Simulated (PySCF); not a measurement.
# Li2 (SMILES [Li][Li]): values from several kinds of calculation

**Molecular properties.** Dipole moment: 0.00 D (PBE/def2-TZVPD, PySCF) [1]. Highest occupied level: -3.65 eV (B3LYP/def2-TZVPD, PySCF) [1]. Highest occupied level: -4.61 eV (CAM-B3LYP/def2-TZVPD, PySCF) [1]. Highest occupied level: -3.23 eV (PBE/def2-TZVPD, PySCF) [1]. Mean static polarisability: 192 bohr³ (B3LYP/def2-TZVPD, PySCF) [1]. Mean static polarisability: 187 bohr³ (CAM-B3LYP/def2-TZVPD, PySCF) [1]. Mean static polarisability: 197 bohr³ (PBE/def2-TZVPD, PySCF) [1]. Orbital gap: 2.22 eV (B3LYP/def2-TZVPD, PySCF) [1]. Orbital gap: 3.94 eV (CAM-B3LYP/def2-TZVPD, PySCF) [1]. Orbital gap: 1.44 eV (PBE/def2-TZVPD, PySCF) [1].

[1] gas phase, geometry B3LYP-D3(BJ)/def2-TZVPD.

Levels differ between rows, so values are not all on one footing.
